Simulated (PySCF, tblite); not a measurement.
# BNH₄: changes of charge

What do calculations give for the changes of charge of BNH₄ (`BN`)?

Programs: tblite 0.8.0 and PySCF 2.14.0, with routines of our own; each step states its level. All values are computed. Atoms count from 0.

## 1. The system as given

6 atoms, charge 0, multiplicity 1; geometry from: start built from the parent or by distance geometry.

## 2. Optimising the geometry with GFN2-xTB

The job: settings as JSON, then the geometry in Å.

```
{"job": {"kind": "relax", "xc": "GFN2-xTB", "basis": "xTB"}, "charge": 0, "multiplicity": 1}
B     -0.702700     0.062900    -0.258000
N      0.794700    -0.079400    -0.317200
H     -1.268800    -0.972500    -0.071800
H     -1.204900     1.018000     0.284500
H      1.296000     0.793400    -0.062000
H      1.091900    -0.818500     0.381400
```

On the command line:

```console
$ OMP_NUM_THREADS=1 python redox_run.py task.json out
```

One launch serves the whole session: the jobs run in the order shown.

The program printed:

```text
step      E/eV     max force
  0    -168.11261    2.698
  1    -168.36162    1.938
  2    -168.60626    2.643
  3    -168.70841    1.417
  4    -168.87298    1.086
  5    -168.94258    0.948
  6    -168.97582    0.740
  7    -169.02314    0.537
  8    -169.04491    0.532
  9    -169.06115    0.414
 10    -169.06966    0.262
 11    -169.07496    0.236
 12    -169.07995    0.275
 13    -169.08738    0.286
 14    -169.09143    0.286
 15    -169.09355    0.139
 16    -169.09435    0.096
 17    -169.09489    0.067
 18    -169.09517    0.048
 19    -169.09535    0.025
 20    -169.09538    0.015
 21    -169.09540    0.014
 22    -169.09541    0.008
```

Step by step:

```csv
step,energy from step 0 (eV),largest force (eV/Å)
0,0.0000,2.6975
1,-0.2490,1.9377
2,-0.4937,2.6426
3,-0.5958,1.4169
4,-0.7604,1.0858
5,-0.8300,0.9480
6,-0.8632,0.7403
7,-0.9105,0.5366
8,-0.9323,0.5317
9,-0.9485,0.4140
10,-0.9571,0.2619
11,-0.9624,0.2359
12,-0.9673,0.2750
13,-0.9748,0.2862
14,-0.9788,0.2858
15,-0.9809,0.1385
16,-0.9817,0.0963
17,-0.9823,0.0670
18,-0.9826,0.0476
19,-0.9827,0.0251
20,-0.9828,0.0151
21,-0.9828,0.0136
22,-0.9828,0.0081
```

Distances of close pairs at the start and the end, largest changes first:

```csv
bond,before (Å),after (Å),change (Å)
B0–N1,1.505,1.378,-0.128
N1–H5,1.060,1.007,-0.053
B0–H3,1.208,1.171,-0.036
N1–H4,1.038,1.007,-0.032
B0–H2,1.195,1.171,-0.023
```

The final coordinates are the input of the step that follows.

## 3. Infrared spectrum with GFN2-xTB

The job: settings as JSON, then the geometry in Å.

```
{"job": {"kind": "ir", "xc": "GFN2-xTB", "basis": "xTB"}, "charge": 0, "multiplicity": 1}
B     -0.684920     0.027854    -0.017150
N      0.691496    -0.027300     0.002708
H     -1.293820    -0.972833    -0.023065
H     -1.209605     1.075038    -0.028466
H      1.284377     0.786025     0.009288
H      1.218718    -0.884803     0.013537
```

The program printed:

```text
mode    cm-1     km/mol
  1     635.9    236.25
  2     741.9      1.84
  3     768.0      0.01
  4     870.8     95.35
  5    1040.5     75.68
  6    1138.4     13.73
  7    1360.1     93.16
  8    1554.4     70.68
  9    2615.1    128.93
 10    2642.8    215.00
 11    3479.1      0.06
 12    3513.4      2.01
ZPE 121.783  H(298)-E 132.886  G(298)-E 64.694 kJ/mol  S 228.72 J/(mol K)
```

The strongest bands and the atoms that carry them (share of the mass-weighted mode):

```csv
cm⁻¹,km/mol,atoms
636,236.2,"H4 38 %, H5 37 %, N1 22 %"
871,95.3,"H3 37 %, H2 37 %, B0 24 %"
1040,75.7,"B0 19 %, H2 17 %, H3 17 %, N1 17 %"
1138,13.7,"H3 43 %, H2 43 %, N1 12 %"
1360,93.2,"B0 53 %, N1 18 %"
1554,70.7,"H5 38 %, H4 38 %, N1 19 %"
2615,128.9,"H2 49 %, H3 47 %"
2643,215.0,"H3 45 %, H2 43 %, B0 11 %"
```

## 4. Relaxing the molecule at PBE0-D3(BJ)/ma-def2-SVP

Settings changed since step 3:

```diff
@@ -1,2 +1,2 @@
-{"job": {"kind": "ir", "xc": "GFN2-xTB", "basis": "xTB"}, "charge": 0, "multiplicity": 1}
+{"job": {"xc": "PBE0", "basis": "ma-def2-SVP", "d3": "d3bj", "grid": 1, "kind": "geom"}, "charge": 0, "multiplicity": 1}
 B     -0.684920     0.027854    -0.017150
```

The program printed:

```text
step   0  E = -81.87492942  max force = 0.017073
step   1  E = -81.87650643  max force = 0.002180
step   2  E = -81.87651157  max force = 0.000056
optimisation converged
```

Run time: 2 s. Hardware: 1 thread of Intel Xeon at 2.60GHz, shared host.

The steps of the relaxation:

```csv
step,energy from step 0 (eV),largest force component (eV/Å)
0,0.0000,0.8779
1,-0.0429,0.1121
2,-0.0431,0.0029
```

Close pairs (by a distance rule), those that changed most:

```csv
bond,before (Å),after (Å),change (Å)
B0–H3,1.171,1.210,+0.038
B0–H2,1.171,1.210,+0.038
B0–N1,1.378,1.391,+0.013
N1–H4,1.007,1.012,+0.006
N1–H5,1.007,1.012,+0.005
```

The end geometry stands in the next job.

```csv
at the end point,value
point group (found at 0.08 Å tolerance),C2v
"rotational constants (GHz, main isotopes)","136.6, 27.428, 22.843"
dipole moment (D),1.97
```

## 5. Harmonic vibrations (BNH₄): PBE0-D3(BJ)/ma-def2-SVP

The job: settings as JSON, then the geometry in Å.

```
{"job": {"xc": "PBE0", "basis": "ma-def2-SVP", "d3": "d3bj", "grid": 2, "kind": "hessian"}, "charge": 0, "multiplicity": 1}
B     -0.682869     0.027918    -0.017906
N      0.706798    -0.028032     0.002910
H     -1.312354    -1.005032    -0.023926
H     -1.227156     1.108177    -0.029428
H      1.294890     0.795735     0.008942
H      1.226980    -0.896215     0.013316
```

The program printed:

```text
coarse grid: 4632 points
cycle   1  E = -81.8469887143  dE = -4.889e-02  |g| = 2.883e-01  |ddm| = 2.230e+00
cycle   2  E = -81.8437121420  dE =  3.277e-03  |g| = 3.331e-01  |ddm| = 5.346e-01
cycle   3  E = -81.8682499008  dE = -2.454e-02  |g| = 5.222e-02  |ddm| = 2.461e-01
cycle   4  E = -81.8689525114  dE = -7.026e-04  |g| = 1.042e-02  |ddm| = 5.930e-02
cycle   5  E = -81.8689834246  dE = -3.091e-05  |g| = 1.162e-03  |ddm| = 1.177e-02
cycle   6  E = -81.8689838998  dE = -4.752e-07  |g| = 4.749e-05  |ddm| = 1.781e-03
final grid: 43688 points
cycle   7  E = -81.8765053647  dE = -1.007e-05  |g| = 5.310e-03  |ddm| = 1.597e-02
cycle   8  E = -81.8764990049  dE =  6.360e-06  |g| = 7.661e-03  |ddm| = 8.221e-03
cycle   9  E = -81.8765118571  dE = -1.285e-05  |g| = 4.573e-04  |ddm| = 4.889e-03
cycle  10  E = -81.8765119237  dE = -6.655e-08  |g| = 6.328e-05  |ddm| = 5.984e-04
cycle  11  E = -81.8765119248  dE = -1.098e-09  |g| = 7.756e-06  |ddm| = 7.023e-05
cycle  12  E = -81.8765119248  dE = -1.737e-11  |g| = 8.379e-07  |ddm| = 1.107e-05
converged SCF energy = -81.8765119248

mode    cm-1
  1     626.7
  2     730.2
  3     846.9
  4     996.3
  5    1114.4
  6    1140.3
  7    1353.4
  8    1609.1
  9    2569.7
 10    2660.3
 11    3630.1
 12    3734.4
ZPE 125.678  H(298)-E 136.663  G(298)-E 68.505 kJ/mol  S 228.60 J/(mol K)
```

Run time: 14 s. Hardware: 1 thread of Intel Xeon at 2.60GHz, shared host.

Zero-point energy 125.68 kJ/mol (xTB gave 121.78).

## 6. Single point (BNH4): B3LYP-D3(BJ)/ma-def2-TZVP

Geometry: PBE0-D3(BJ)/ma-def2-SVP.

The job: settings as JSON, then the geometry in Å.

```
{"job": {"kind": "sp", "xc": "B3LYP", "basis": "ma-def2-TZVP", "d3": "d3bj", "grid": 2}, "charge": 0, "multiplicity": 1}
B     -0.682869     0.027918    -0.017906
N      0.706798    -0.028032     0.002910
H     -1.312354    -1.005032    -0.023926
H     -1.227156     1.108177    -0.029428
H      1.294890     0.795735     0.008942
H      1.226980    -0.896215     0.013316
```

The program printed:

```text
coarse grid: 4632 points
cycle   1  E = -82.0570841760  dE = -4.146e-02  |g| = 3.653e-01  |ddm| = 1.542e+00
cycle   2  E = -82.0355643360  dE =  2.152e-02  |g| = 4.970e-01  |ddm| = 5.275e-01
cycle   3  E = -82.0882916688  dE = -5.273e-02  |g| = 6.727e-02  |ddm| = 2.862e-01
cycle   4  E = -82.0894281601  dE = -1.136e-03  |g| = 1.658e-02  |ddm| = 5.754e-02
cycle   5  E = -82.0895016566  dE = -7.350e-05  |g| = 1.631e-03  |ddm| = 1.218e-02
cycle   6  E = -82.0895025538  dE = -8.972e-07  |g| = 1.132e-04  |ddm| = 1.533e-03
final grid: 43688 points
cycle   7  E = -82.0852941058  dE = -2.218e-05  |g| = 4.848e-03  |ddm| = 2.186e-02
cycle   8  E = -82.0852861261  dE =  7.980e-06  |g| = 7.884e-03  |ddm| = 5.328e-03
cycle   9  E = -82.0852988306  dE = -1.270e-05  |g| = 2.479e-04  |ddm| = 3.413e-03
cycle  10  E = -82.0852988442  dE = -1.360e-08  |g| = 1.099e-04  |ddm| = 2.849e-04
cycle  11  E = -82.0852988478  dE = -3.627e-09  |g| = 1.286e-05  |ddm| = 1.034e-04
converged SCF energy = -82.0852988478
```

Run time: 1.4 s. Hardware: 1 thread of Intel Xeon at 2.60GHz, shared host.

## 7. Single point (BNH4+ (doublet)): B3LYP-D3(BJ)/ma-def2-TZVP

Geometry: PBE0-D3(BJ)/ma-def2-SVP, that of another charge or spin state.

The job: settings as JSON, then the geometry in Å.

```
{"job": {"kind": "sp", "xc": "B3LYP", "basis": "ma-def2-TZVP", "d3": "d3bj", "grid": 2}, "charge": 1, "multiplicity": 2}
B     -0.682869     0.027918    -0.017906
N      0.706798    -0.028032     0.002910
H     -1.312354    -1.005032    -0.023926
H     -1.227156     1.108177    -0.029428
H      1.294890     0.795735     0.008942
H      1.226980    -0.896215     0.013316
```

The program printed:

```text
final grid: 43688 points
cycle   1  E = -81.6662995155  dE = -3.285e-10  |g| = 8.581e-06  |ddm| = 2.841e-05
converged SCF energy = -81.6662995155
```

It took 5.6 s on 1 thread of Intel Xeon at 2.60GHz, shared host.

## 8. Optimising the geometry with GFN2-xTB

This step treats BNH4+ (doublet), labelled `B[NH2+]` (the label fixes atoms and charge, not where charge and spin sit).

The job: settings as JSON, then the geometry in Å.

```
{"job": {"kind": "relax", "xc": "GFN2-xTB", "basis": "xTB"}, "charge": 1, "multiplicity": 2}
B     -0.666600     0.021800    -0.023200
N      0.696100    -0.019400    -0.020100
H     -1.294900    -1.012600    -0.020700
H     -1.229600     1.122800    -0.050000
H      1.291700     0.791900     0.020300
H      1.216000    -0.897900     0.004500
```

The program printed:

```text
step      E/eV     max force
  0    -154.47692    2.223
  1    -154.52370    1.887
  2    -154.56504    0.798
  3    -154.60553    0.651
  4    -154.63369    0.810
  5    -154.65763    0.583
  6    -154.67994    0.475
  7    -154.68919    0.376
  8    -154.69270    0.127
  9    -154.69330    0.066
 10    -154.69359    0.078
 11    -154.69386    0.067
 12    -154.69398    0.031
 13    -154.69401    0.012
 14    -154.69402    0.012
 15    -154.69404    0.016
 16    -154.69407    0.030
 17    -154.69415    0.050
 18    -154.69429    0.070
 19    -154.69455    0.092
 20    -154.69498    0.126
 21    -154.69562    0.150
 22    -154.69724    0.188
 23    -154.69882    0.197
 24    -154.70029    0.125
 25    -154.70125    0.087
 26    -154.70166    0.082
 27    -154.70240    0.134
 28    -154.70349    0.160
 29    -154.70463    0.155
 30    -154.70523    0.088
 31    -154.70544    0.044
 32    -154.70558    0.051
 33    -154.70577    0.052
 34    -154.70589    0.037
 35    -154.70593    0.015
 36    -154.70594    0.007
```

Along the way: (not every step is listed)

```csv
step,energy from step 0 (eV),largest force (eV/Å)
0,0.0000,2.2228
1,-0.0468,1.8868
2,-0.0881,0.7980
3,-0.1286,0.6510
4,-0.1568,0.8098
5,-0.1807,0.5827
6,-0.2030,0.4751
7,-0.2123,0.3761
8,-0.2158,0.1266
10,-0.2167,0.0779
12,-0.2171,0.0307
14,-0.2171,0.0116
16,-0.2172,0.0298
18,-0.2174,0.0702
20,-0.2181,0.1259
22,-0.2203,0.1882
24,-0.2234,0.1246
26,-0.2247,0.0820
28,-0.2266,0.1596
30,-0.2283,0.0884
31,-0.2285,0.0445
32,-0.2287,0.0510
33,-0.2288,0.0524
34,-0.2290,0.0373
35,-0.2290,0.0150
36,-0.2290,0.0073
```

Close pairs (by a distance rule), those that changed most:

```csv
bond,before (Å),after (Å),change (Å)
B0–H3,1.237,1.188,-0.049
B0–N1,1.363,1.334,-0.029
B0–H2,1.210,1.188,-0.022
N1–H4,1.007,1.021,+0.013
N1–H5,1.021,1.020,-0.001
```

The next job starts from the end point, and lists it.

## 9. Vibrational analysis with GFN2-xTB

The job: settings as JSON, then the geometry in Å.

```
{"job": {"kind": "ir", "xc": "GFN2-xTB", "basis": "xTB"}, "charge": 1, "multiplicity": 2}
B     -0.616141     0.024750    -0.026299
N      0.716480    -0.026587    -0.000512
H     -1.391397    -0.863742     0.120860
H     -1.309697     0.972976    -0.203577
H      1.336480     0.762786     0.184290
H      1.276810    -0.863651    -0.164003
```

The program printed:

```text
mode    cm-1     km/mol
  1     408.7     62.99
  2     575.4     65.18
  3     701.0      0.04
  4     743.1    173.67
  5     823.7    186.41
  6     953.4     84.76
  7    1345.0     92.99
  8    1513.3     78.92
  9    2341.7    209.50
 10    2426.8     12.92
 11    3295.4    140.12
 12    3310.5    168.81
ZPE 110.283  H(298)-E 122.335  G(298)-E 51.171 kJ/mol  S 238.69 J/(mol K)
```

Which atoms move in the most intense modes:

```csv
cm⁻¹,km/mol,atoms
743,173.7,"H4 31 %, H5 31 %, N1 20 %, B0 12 %"
824,186.4,"H4 32 %, H5 32 %, N1 18 %"
953,84.8,"H2 47 %, H3 47 %"
1345,93.0,"H4 46 %, H5 46 %"
1513,78.9,"B0 43 %, N1 43 %"
2342,209.5,"H2 46 %, H3 45 %"
3295,140.1,"H4 51 %, H5 41 %"
3310,168.8,"H5 53 %, H4 42 %"
```

## 10. Geometry optimisation at PBE0-D3(BJ)/ma-def2-SVP

This step treats BNH4+ (doublet), labelled `B[NH2+]` (the label fixes atoms and charge, not where charge and spin sit).

Settings changed since step 9:

```diff
@@ -1,2 +1,2 @@
-{"job": {"kind": "ir", "xc": "GFN2-xTB", "basis": "xTB"}, "charge": 1, "multiplicity": 2}
+{"job": {"xc": "PBE0", "basis": "ma-def2-SVP", "d3": "d3bj", "grid": 1, "kind": "geom"}, "charge": 1, "multiplicity": 2}
 B     -0.616141     0.024750    -0.026299
```

The program printed:

```text
step   0  E = -81.47386999  max force = 0.037381
step   1  E = -81.48457249  max force = 0.016216
step   2  E = -81.49008881  max force = 0.017523
step   3  E = -81.49164846  max force = 0.004522
step   4  E = -81.49172908  max force = 0.001010
step   5  E = -81.49175099  max force = 0.001470
step   6  E = -81.49176242  max force = 0.001833
step   7  E = -81.49177695  max force = 0.001344
step   8  E = -81.49178727  max force = 0.000249
optimisation converged
```

Run time: 8.5 s. Hardware: 1 thread of Intel Xeon at 2.60GHz, shared host.

Relaxation path:

```csv
step,energy from step 0 (eV),largest force component (eV/Å)
0,0.0000,1.9222
1,-0.2912,0.8339
2,-0.4413,0.9011
3,-0.4838,0.2325
4,-0.4860,0.0519
5,-0.4866,0.0756
6,-0.4869,0.0943
7,-0.4873,0.0691
8,-0.4876,0.0128
```

Close pairs (by a distance rule), those that changed most:

```csv
bond,before (Å),after (Å),change (Å)
B0–N1,1.334,1.435,+0.101
B0–H3,1.188,1.218,+0.030
B0–H2,1.188,1.218,+0.030
N1–H5,1.020,1.030,+0.010
N1–H4,1.021,1.030,+0.010
```

The end geometry stands in the next job.

```csv
at the end point,value
point group (found at 0.08 Å tolerance),C2
"rotational constants (GHz, main isotopes)","134.5, 24.124, 23.066"
⟨S²⟩,0.757
```

## 11. Harmonic vibrations (BNH₄+ (doublet), B[NH2+]): PBE0-D3(BJ)/ma-def2-SVP

The job: settings as JSON, then the geometry in Å.

```
{"job": {"xc": "PBE0", "basis": "ma-def2-SVP", "d3": "d3bj", "grid": 2, "kind": "hessian"}, "charge": 1, "multiplicity": 2}
B     -0.700754     0.031942    -0.030333
N      0.732320    -0.031669     0.001015
H     -1.355180    -0.865895     0.469465
H     -1.250833     0.983602    -0.555691
H      1.304913     0.476411     0.690583
H      1.287160    -0.588790    -0.664804
```

The program printed:

```text
coarse grid: 4632 points
cycle   1  E = -81.4688782090  dE =  2.565e-01  |g| = 1.291e-01  |ddm| = 1.555e+00
cycle   2  E = -81.4785857911  dE = -9.708e-03  |g| = 1.026e-01  |ddm| = 2.846e-01
cycle   3  E = -81.4833755228  dE = -4.790e-03  |g| = 5.229e-02  |ddm| = 1.108e-01
cycle   4  E = -81.4846557237  dE = -1.280e-03  |g| = 7.942e-03  |ddm| = 4.488e-02
cycle   5  E = -81.4847269203  dE = -7.120e-05  |g| = 4.579e-03  |ddm| = 1.496e-02
cycle   6  E = -81.4847434887  dE = -1.657e-05  |g| = 1.056e-03  |ddm| = 7.623e-03
cycle   7  E = -81.4847447635  dE = -1.275e-06  |g| = 2.213e-04  |ddm| = 1.984e-03
final grid: 43688 points
cycle   8  E = -81.4917852565  dE = -9.936e-06  |g| = 3.141e-03  |ddm| = 7.361e-03
cycle   9  E = -81.4917812612  dE =  3.995e-06  |g| = 4.410e-03  |ddm| = 5.246e-03
cycle  10  E = -81.4917902127  dE = -8.952e-06  |g| = 2.162e-04  |ddm| = 3.061e-03
cycle  11  E = -81.4917902511  dE = -3.832e-08  |g| = 9.592e-05  |ddm| = 3.797e-04
cycle  12  E = -81.4917902573  dE = -6.230e-09  |g| = 2.675e-05  |ddm| = 1.315e-04
cycle  13  E = -81.4917902580  dE = -6.850e-10  |g| = 5.040e-06  |ddm| = 5.455e-05
cycle  14  E = -81.4917902580  dE = -4.648e-11  |g| = 9.736e-07  |ddm| = 1.632e-05
converged SCF energy = -81.4917902580

mode    cm-1
  1     144.0
  2     483.4
  3     604.1
  4     781.0
  5     945.0
  6     978.6
  7    1047.4
  8    1496.8
  9    2477.0
 10    2568.6
 11    3447.1
 12    3543.1
ZPE 110.750  H(298)-E 123.957  G(298)-E 49.810 kJ/mol  S 248.69 J/(mol K)
```

Wall time 26 s (1 thread of Intel Xeon at 2.60GHz, shared host); peak memory 0.77 GiB.

Zero-point energy 110.75 kJ/mol (xTB gave 110.28).

## 12. Single point (BNH₄): B3LYP-D3(BJ)/ma-def2-TZVP

Geometry: PBE0-D3(BJ)/ma-def2-SVP, that of another charge or spin state.

The job: settings as JSON, then the geometry in Å.

```
{"job": {"kind": "sp", "xc": "B3LYP", "basis": "ma-def2-TZVP", "d3": "d3bj", "grid": 2}, "charge": 0, "multiplicity": 1}
B     -0.700754     0.031942    -0.030333
N      0.732320    -0.031669     0.001015
H     -1.355180    -0.865895     0.469465
H     -1.250833     0.983602    -0.555691
H      1.304913     0.476411     0.690583
H      1.287160    -0.588790    -0.664804
```

The program printed:

```text
coarse grid: 4632 points
cycle   1  E = -81.9903266736  dE = -4.357e-02  |g| = 4.440e-01  |ddm| = 1.545e+00
cycle   2  E = -81.9356288797  dE =  5.470e-02  |g| = 6.715e-01  |ddm| = 6.667e-01
cycle   3  E = -82.0329390907  dE = -9.731e-02  |g| = 3.403e-02  |ddm| = 4.091e-01
cycle   4  E = -82.0332262889  dE = -2.872e-04  |g| = 1.098e-02  |ddm| = 3.740e-02
cycle   5  E = -82.0332606729  dE = -3.438e-05  |g| = 1.718e-03  |ddm| = 1.071e-02
cycle   6  E = -82.0332615780  dE = -9.051e-07  |g| = 1.357e-04  |ddm| = 1.871e-03
final grid: 43688 points
cycle   7  E = -82.0290986165  dE = -1.887e-05  |g| = 4.921e-03  |ddm| = 1.770e-02
cycle   8  E = -82.0290919860  dE =  6.631e-06  |g| = 7.580e-03  |ddm| = 6.414e-03
cycle   9  E = -82.0291034830  dE = -1.150e-05  |g| = 1.076e-04  |ddm| = 3.797e-03
cycle  10  E = -82.0291034862  dE = -3.175e-09  |g| = 3.274e-05  |ddm| = 1.303e-04
converged SCF energy = -82.0291034862
```

Run time: 0.93 s. Hardware: 1 thread of Intel Xeon at 2.60GHz, shared host.

## 13. Single point (BNH₄+ (doublet), B[NH2+]): B3LYP-D3(BJ)/ma-def2-TZVP

Geometry: PBE0-D3(BJ)/ma-def2-SVP.

The job: settings as JSON, then the geometry in Å.

```
{"job": {"kind": "sp", "xc": "B3LYP", "basis": "ma-def2-TZVP", "d3": "d3bj", "grid": 2}, "charge": 1, "multiplicity": 2}
B     -0.700754     0.031942    -0.030333
N      0.732320    -0.031669     0.001015
H     -1.355180    -0.865895     0.469465
H     -1.250833     0.983602    -0.555691
H      1.304913     0.476411     0.690583
H      1.287160    -0.588790    -0.664804
```

The program printed:

```text
final grid: 43688 points
cycle   1  E = -81.5586039431  dE =  8.060e-02  |g| = 5.705e-01  |ddm| = 4.607e-01
cycle   2  E = -81.3464401431  dE =  2.122e-01  |g| = 8.473e-01  |ddm| = 6.460e-01
cycle   3  E = -81.6978055902  dE = -3.514e-01  |g| = 2.364e-02  |ddm| = 4.272e-01
cycle   4  E = -81.6984401324  dE = -6.345e-04  |g| = 2.362e-02  |ddm| = 4.010e-02
cycle   5  E = -81.6987424407  dE = -3.023e-04  |g| = 8.431e-03  |ddm| = 1.563e-02
cycle   6  E = -81.6987945463  dE = -5.211e-05  |g| = 8.677e-04  |ddm| = 9.247e-03
cycle   7  E = -81.6987952909  dE = -7.446e-07  |g| = 3.327e-04  |ddm| = 1.002e-03
cycle   8  E = -81.6987954004  dE = -1.095e-07  |g| = 5.536e-05  |ddm| = 4.413e-04
cycle   9  E = -81.6987954047  dE = -4.331e-09  |g| = 1.231e-05  |ddm| = 9.507e-05
converged SCF energy = -81.6987954047
```

Wall time 2.2 s (1 thread of Intel Xeon at 2.60GHz, shared host).

## 14. Single point (BNH4− (doublet)): B3LYP-D3(BJ)/ma-def2-TZVP

Geometry: PBE0-D3(BJ)/ma-def2-SVP, that of another charge or spin state.

The job: settings as JSON, then the geometry in Å.

```
{"job": {"kind": "sp", "xc": "B3LYP", "basis": "ma-def2-TZVP", "d3": "d3bj", "grid": 2}, "charge": -1, "multiplicity": 2}
B     -0.682869     0.027918    -0.017906
N      0.706798    -0.028032     0.002910
H     -1.312354    -1.005032    -0.023926
H     -1.227156     1.108177    -0.029428
H      1.294890     0.795735     0.008942
H      1.226980    -0.896215     0.013316
```

The program printed:

```text
final grid: 43688 points
cycle   1  E = -82.0623013750  dE = -5.458e-03  |g| = 1.177e-01  |ddm| = 1.448e+01
cycle   2  E = -82.0503993116  dE =  1.190e-02  |g| = 2.139e-01  |ddm| = 2.170e+00
cycle   3  E = -82.0701660636  dE = -1.977e-02  |g| = 9.817e-03  |ddm| = 2.251e+00
cycle   4  E = -82.0702975577  dE = -1.315e-04  |g| = 2.340e-03  |ddm| = 1.706e+00
cycle   5  E = -82.0703192669  dE = -2.171e-05  |g| = 1.079e-03  |ddm| = 1.301e+00
cycle   6  E = -82.0703219580  dE = -2.691e-06  |g| = 3.734e-04  |ddm| = 4.745e-01
cycle   7  E = -82.0703222546  dE = -2.966e-07  |g| = 4.202e-05  |ddm| = 2.188e-01
cycle   8  E = -82.0703222637  dE = -9.105e-09  |g| = 1.164e-05  |ddm| = 4.295e-02
converged SCF energy = -82.0703222637
```

Wall time 2 s (1 thread of Intel Xeon at 2.60GHz, shared host).

[end of part 1 of 4]
